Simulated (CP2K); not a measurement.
# C3H2F2O (SMILES FC1(F)C=CO1): RM1

Aim: the energy difference between two shapes of C3H2F2O at RM1, from 2 runs. 

The calculation is run with CP2K 2026.2.

3 further runs of the same task are left out: 2 that didn't finish, 1 set aside as unsound or not needed.

## 1. The molecule

C3H2F2O has 8 atoms, charge 0, and is taken as a singlet. As SMILES, `FC1(F)C=CO1`. The coordinates come from a GFN2-xTB relaxation.

Bond lengths: F1–C2 1.335 Å, C2–F3 1.336 Å, C2–C4 1.514 Å, C4–C5 1.333 Å, C2–O6 1.419 Å, C5–O6 1.391 Å, C4–H7 1.065 Å, C5–H8 1.071 Å. Some angles: F1–C2–F3 106.7°, F1–C2–C4 117.9°, F1–C2–O6 112.3°, F3–C2–C4 117.9°, F3–C2–O6 112.3°, C4–C2–O6 88.9°, C2–C4–C5 85.8°, C4–C5–O6 97.9°, C2–O6–C5 87.4°, C2–C4–H7 134.7°.

## 2. Energy and forces at RM1

The input, gas.inp:

```
&FORCE_EVAL
  METHOD QUICKSTEP
  &DFT
    ! Quickstep
    &QS
      METHOD RM1
      EPS_DEFAULT 1.0E-10
      &SE
        &COULOMB
          CUTOFF [angstrom] 50
          RC_RANGE [angstrom] 0
        &END COULOMB
        &EXCHANGE
          CUTOFF [angstrom] 50
          RC_RANGE [angstrom] 0
        &END EXCHANGE
      &END SE
    &END QS
    &POISSON
      PERIODIC NONE
      POISSON_SOLVER ANALYTIC
    &END POISSON
    &SCF
      SCF_GUESS ATOMIC
      EPS_SCF 1.0E-06
      MAX_SCF 100
      ADDED_MOS 2
      &DIAGONALIZATION
        ALGORITHM STANDARD
      &END DIAGONALIZATION
      &MIXING
        METHOD DIRECT_P_MIXING
        ALPHA 0.4
      &END MIXING
    &END SCF
    ! extra output
    &PRINT
      &MOMENTS
        PERIODIC F
        REFERENCE COM
        MAX_MOMENT 1
      &END MOMENTS
      &MO ON
        ENERGIES T
        OCCUPATION_NUMBERS T
        NDIGITS 6
        &EACH
          QS_SCF 0
        &END EACH
        ADD_LAST NUMERIC
      &END MO
      &HIRSHFELD OFF
      &END HIRSHFELD
    &END PRINT
  &END DFT
  ! structure
  &SUBSYS
    ! vacuum box
    &CELL
      ABC 15.7 15.1 15.1
      PERIODIC NONE
    &END CELL
    &COORD
      SCALED T
      F    0.53671242   0.39772119   0.55634834
      C    0.53697229   0.48555563   0.54602185
      F    0.61687038   0.51257219   0.56015762
      C    0.48991624   0.52372781   0.46728477
      C    0.43830732   0.56069404   0.52684503
      O    0.47778503   0.52838940   0.60270397
      H    0.49772070   0.51999603   0.39729603
      H    0.38312962   0.60227881   0.53030927
    &END COORD
  &END SUBSYS
  ! extra output
  &PRINT
    &FORCES ON
    &END FORCES
  &END PRINT
&END FORCE_EVAL

&GLOBAL
  PROJECT gas
  RUN_TYPE ENERGY_FORCE
  PRINT_LEVEL MEDIUM
&END GLOBAL
```

Run with:

```bash
$ OMP_NUM_THREADS=1 cp2k.psmp gas.inp > gas.out
```

Standard output:

```text
CP2K| version string:                                       CP2K version 2026.2
[...]
 GLOBAL| Method name                                                        CP2K
[...]
 GLOBAL| Run type                                                   ENERGY_FORCE
[...]
                             - Atoms:                                          8
[...]
                             - Spherical basis functions:                     26
[...]
 Number of electrons:                                                         34
[...]
     1 P_Mix/Diag. 0.40E+00    0.0     0.70172598       -54.9344938108 -5.49E+01
[...]
    17 DIIS/Diag.  0.16E-06    0.0     0.00000031       -62.2383491931 -2.19E-11
  *** SCF run converged in    17 steps ***
  Core-core repulsion energy [eV]:                           3148.43001604879419
  Core Hamiltonian energy [eV]:                             -2823.84067691468863
  Two-electron integral energy [eV]:                        -4036.36189924951213
  Electronic energy [eV]:                                   -4842.02162653944379
  Total energy [eV]:                                        -1693.59161049065028
  Atomic reference energy [eV]:                              1689.72635046228720
  Heat of formation [kcal/mol]:                               -89.13502082894266
[...]
 SE_DIPOLE| Moment [Debye]          1.83800011      -1.38638168       1.79607736
 SE_DIPOLE| Derivative [a.u.]       0.00000000       0.00000000       0.00000000
 ENERGY| Total FORCE_EVAL ( QS ) energy [hartree]            -62.238349193056948
 FORCES| Atomic forces [hartree/bohr]
 FORCES|   Atom     x               y               z               |f|
 FORCES|      1  5.17392416E-05  1.19618577E-02  6.56312991E-03   1.36441706E-02
 FORCES|      2  5.51512559E-02 -3.86542867E-02 -8.51527551E-03   6.78846435E-02
 FORCES|      3 -1.23841838E-02 -4.37445062E-03  5.87844098E-03   1.43895759E-02
 FORCES|      4  1.73668824E-03 -2.61818161E-04 -3.87623758E-02   3.88021444E-02
 FORCES|      5 -3.42842021E-02  2.48974779E-02  3.97366737E-03   4.25567968E-02
 FORCES|      6 -6.07837857E-03  3.21021805E-03  3.38348098E-02   3.45260270E-02
 FORCES|      7  1.77029035E-03 -1.03752047E-03 -4.50400258E-03   4.94938541E-03
 FORCES|      8 -5.96320923E-03  4.25852232E-03  1.53160587E-03   7.48603321E-03
 FORCES| Sum    -3.04617442E-15  1.94289029E-16 -1.97758476E-15
 FORCES| Total atomic force                                       3.63699991E-15
[...]
```

It took 0.48 s on 1 thread of Arm Neoverse N1, shared host; peak memory 0.14 GiB.

## 3. The distorted shape at the same level

The input, mol.inp:

```
&GLOBAL
    PROJECT_NAME mol
    RUN_TYPE ENERGY_FORCE
    PRINT_LEVEL MEDIUM
&END GLOBAL
&FORCE_EVAL
    METHOD Quickstep
    &DFT
        &QS
            METHOD RM1
            EPS_DEFAULT 1.0E-10
            &SE
                &COULOMB
                    CUTOFF [angstrom] 50
                    RC_RANGE [angstrom] 0
                &END COULOMB
                &EXCHANGE
                    CUTOFF [angstrom] 50
                    RC_RANGE [angstrom] 0
                &END EXCHANGE
            &END SE
        &END QS
        &POISSON
            PERIODIC NONE
            POISSON_SOLVER ANALYTIC
        &END POISSON
        &SCF
            SCF_GUESS ATOMIC
            EPS_SCF 1.0E-06
            MAX_SCF 100
            ADDED_MOS 2
            &DIAGONALIZATION
                ALGORITHM STANDARD
            &END DIAGONALIZATION
            &MIXING
                METHOD DIRECT_P_MIXING
                ALPHA 0.4
            &END MIXING
        &END SCF
        &PRINT
            &MOMENTS
                PERIODIC F
                REFERENCE COM
                MAX_MOMENT 1
            &END MOMENTS
            &MO ON
                ENERGIES T
                OCCUPATION_NUMBERS T
                NDIGITS 6
                &EACH
                    QS_SCF 0
                &END EACH
                ADD_LAST NUMERIC
            &END MO
            &HIRSHFELD OFF
            &END HIRSHFELD
        &END PRINT
    &END DFT
    &SUBSYS
        &CELL
            ABC 15.7 15.1 15
            PERIODIC NONE
        &END CELL
        &COORD
            SCALED T
            F    0.54018076   0.39871311   0.56062147
            C    0.53450650   0.48506636   0.54107600
            F    0.61650471   0.51402464   0.55923987
            C    0.49730236   0.51210530   0.46775807
            C    0.42914057   0.56577338   0.52688253
            O    0.48758102   0.51651854   0.60102053
            H    0.49613586   0.52639192   0.39897947
            H    0.38349529   0.60128689   0.53059013
        &END COORD
    &END SUBSYS
    &PRINT
        &FORCES ON
        &END FORCES
    &END PRINT
&END FORCE_EVAL
```

Run with:

```bash
$ OMP_NUM_THREADS=1 cp2k.psmp -i mol.inp -o mol.out
```

Standard output:

```text
CP2K| version string:                                       CP2K version 2026.2
[...]
 GLOBAL| Method name                                                        CP2K
[...]
 GLOBAL| Run type                                                   ENERGY_FORCE
[...]
                             - Atoms:                                          8
[...]
                             - Spherical basis functions:                     26
[...]
 Number of electrons:                                                         34
[...]
     1 P_Mix/Diag. 0.40E+00    0.0     0.73827646       -54.8763654398 -5.49E+01
[...]
    18 DIIS/Diag.  0.13E-06    0.0     0.00000065       -62.0425842064 -4.08E-12
  *** SCF run converged in    18 steps ***
  Core-core repulsion energy [eV]:                           3181.23424661049012
  Core Hamiltonian energy [eV]:                             -2827.56892932642768
  Two-electron integral energy [eV]:                        -4083.85978315496641
  Electronic energy [eV]:                                   -4869.49882090391111
  Total energy [eV]:                                        -1688.26457429342054
  Atomic reference energy [eV]:                              1689.72635046228720
  Heat of formation [kcal/mol]:                                33.70936193246992
[...]
 SE_DIPOLE| Moment [Debye]          3.17128592      -2.43419110       2.52915875
 SE_DIPOLE| Derivative [a.u.]       0.00000000       0.00000000       0.00000000
 ENERGY| Total FORCE_EVAL ( QS ) energy [hartree]            -62.042584206413167
 FORCES| Atomic forces [hartree/bohr]
 FORCES|   Atom     x               y               z               |f|
 FORCES|      1  1.64113497E-02 -4.88769438E-02 -1.02844704E-02   5.25743128E-02
 FORCES|      2  2.64740815E-01 -1.45535890E-01  4.05534750E-02   3.04816303E-01
 FORCES|      3 -1.01565662E-02 -7.75699232E-03 -1.34405289E-02   1.85465518E-02
 FORCES|      4 -2.20038904E-01  1.75694132E-01 -1.33982862E-01   3.11828406E-01
 FORCES|      5  2.87532632E-01 -2.22793514E-01 -4.63250345E-02   3.66685114E-01
 FORCES|      6 -2.17218332E-01  1.63180987E-01  1.62301053E-01   3.16470330E-01
 FORCES|      7  1.16789733E-02 -1.22874021E-02 -1.74081416E-02   2.42986021E-02
 FORCES|      8 -1.32949969E-01  9.83756226E-02  1.85865099E-02   1.66429912E-01
 FORCES| Sum    -8.60422844E-16 -1.38777878E-16 -7.00828284E-16
 FORCES| Total atomic force                                       1.11836803E-15
[...]
```

It took 0.5 s on 1 thread of Arm Neoverse N1, shared host; peak memory 0.14 GiB.

## 4. Summary of results

Level: RM1.

| quantity | value |
| --- | --- |
| first shape: total energy | -62.23835 Eh |
| first shape: dipole moment | 2.92 D |
| first shape: HOMO energy | -10.74 eV |
| first shape: LUMO energy | 0.08 eV |
| first shape: HOMO–LUMO gap | 10.82 eV |
| first shape: heat of formation at this unrelaxed shape | -89.1 kcal/mol |
| first shape: largest force on an atom | 3.491 eV/Å |
| distorted shape: total energy | -62.04258 Eh |
| distorted shape: dipole moment | 4.73 D |
| distorted shape: HOMO energy | -10.42 eV |
| distorted shape: LUMO energy | -1.63 eV |
| distorted shape: HOMO–LUMO gap | 8.78 eV |
| distorted shape: heat of formation at this unrelaxed shape | 33.7 kcal/mol |
| distorted shape: largest force on an atom | 18.856 eV/Å |
| energy change with the atoms displaced | 5.327 eV |

With the atoms displaced the energy rises by 5.33 eV (123 kcal/mol). The first shape isn't relaxed at this level, so the change isn't measured from a minimum. The largest force (first shape) is 3.49 eV/Å: the shape isn't a stationary point for this species at this level.
